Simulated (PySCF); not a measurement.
Screening by computed properties: pick the candidate that meets the target.

Each SMILES stands for a single optimised conformer of the isolated species, non-relativistic unless stated; the electronic structure was computed with PySCF and density fitting.

The conformers computed, where there is a choice (atom-mapped SMILES and torsion angles):
- `[CH3:1][CH2:2][O:3][C@@H:4]1[CH2:5][C@H:6]1[C@@H:7]([F:8])[O:9][CH3:10]`: C1–C2–O3–C4 -69°, C2–O3–C4–C5 166°, C5–C6–C7–F8 32°, C6–C7–O9–C10 173°
- `[CH2:1]=[CH:2][C:3](=[CH2:4])/[CH:5]=[CH:6]/[Cl:7]`: C1–C2–C3–C4 -148°, C2–C3–C5–C6 27°
- `[F:1][C:2]([F:3])=[C:4]([F:5])[c:6]1[cH:7][cH:8][c:9]([SH:10])[cH:11][cH:12]1`: C2–C4–C6–C7 -178°, H–S10–C9–C8 180°
- `[CH2:1]=[CH:2]/[C:3]([F:4])=[CH:5]/[CH:6]=[CH:7]\[Cl:8]`: C1–C2–C3–F4 0°, C3–C5–C6–C7 180°

The conformers of `CO[SiH2]O[Si@H](N)[SiH2][SiH3]` aren't listed.

Problem. Wanted: smallest rotational constant below 1 GHz (GFN2-xTB) and dipole moment above 2 D (PBE0/pcSseg-1), at GFN2-xTB geometries. Which candidate meets both?
A. `FC(F)=C(F)c1ccc(S)cc1`
B. `C=CC(=C)/C=C/Cl`
C. `[N+]([O-])#N`
D. `F[C@@H]1[C@H]2C[C@@H]3[C@H]2[C@]13Cl`
E. `CCO[C@@H]1C[C@H]1[C@@H](F)OC`
F. `FC(F)(F)[SiH3]`

Solution. E. Computed values:
| species | smallest rotational constant | dipole moment |
| --- | --- | --- |
| FC(F)=C(F)c1ccc(S)cc1 | 0.313 GHz | 1.94 D |
| CCO[C@@H]1C[C@H]1[C@@H](F)OC | 0.681 GHz | 2.18 D |
| C=CC(=C)/C=C/Cl | 0.907 GHz | 1.56 D |
| F[C@@H]1[C@H]2C[C@@H]3[C@H]2[C@]13Cl | 1.229 GHz | 2.91 D |
| FC(F)(F)[SiH3] | 2.892 GHz | 2.64 D |
| [N+]([O-])#N | 13.266 GHz | 0.02 D |

Problem. Wanted: HOMO–LUMO gap below 5.5 eV (PBE0/pcSseg-1) and HOMO energy above -6.5 eV (PBE0/pcSseg-1), at GFN2-xTB geometries. Which candidate meets both?
A. `N#[N+][O-]`
B. `FC([SiH3])(F)F`
C. `C=C/C(F)=C/C=C\Cl`
D. `CC#C/C(C)=C/Cl`
E. `CO[SiH2]O[Si@H](N)[SiH2][SiH3]`
F. `F[C@@H]1[C@@H]2[C@H]3[C@H]([C@]31Cl)C2`
G. `CC#Cc1oc[n+](C)c1F`

Solution. C. Computed values:
```csv
species,HOMO–LUMO gap,HOMO energy
C=C/C(F)=C/C=C\Cl,4.59 eV,-6.42 eV
CC#Cc1oc[n+](C)c1F,4.99 eV,-11.21 eV
CC#C/C(C)=C/Cl,5.91 eV,-6.57 eV
CO[SiH2]O[Si@H](N)[SiH2][SiH3],7.20 eV,-7.42 eV
F[C@@H]1[C@@H]2[C@H]3[C@H]([C@]31Cl)C2,8.55 eV,-7.54 eV
FC([SiH3])(F)F,9.49 eV,-9.56 eV
N#[N+][O-],9.96 eV,-9.82 eV
```

Cost: 10 timed runs behind this (PBE0/pcSseg-1 NMR shielding; inputs of 3 to 23 atoms) needed 1.5 s to 3 min of wall time each (median 41 s), on one thread of various AMD EPYC, Arm Neoverse and Intel Xeon processors (where recorded). Some hosts were shared with other jobs.
